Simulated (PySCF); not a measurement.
A run for PySCF: R-BP86/6-31G* on LiCl, a point of a bond scan (R = 1.613 Å).

```python
from pyscf import gto, scf, dft, mp
from pyscf.data.elements import chemcore

mol = gto.M(
    atom='''
    Li   -0.00000000   -0.00000000   -1.71432359
    Cl    0.00000000    0.00000000   -0.10084257
    ''',
    basis='6-31g*',
    cart=True,
    charge=0, spin=0, verbose=3, max_memory=1800)
mf = dft.RKS(mol, xc='b88,p86')
mf.conv_tol = 1e-8
mf.max_cycle = 100
mf.kernel()
if not mf.converged:
    mf = mf.newton().run(mf.mo_coeff, mf.mo_occ)
```

It printed:

```
converged SCF energy = -467.750357106138
```

The run converged.

Cost: about 0.5 core-seconds (a rough figure).
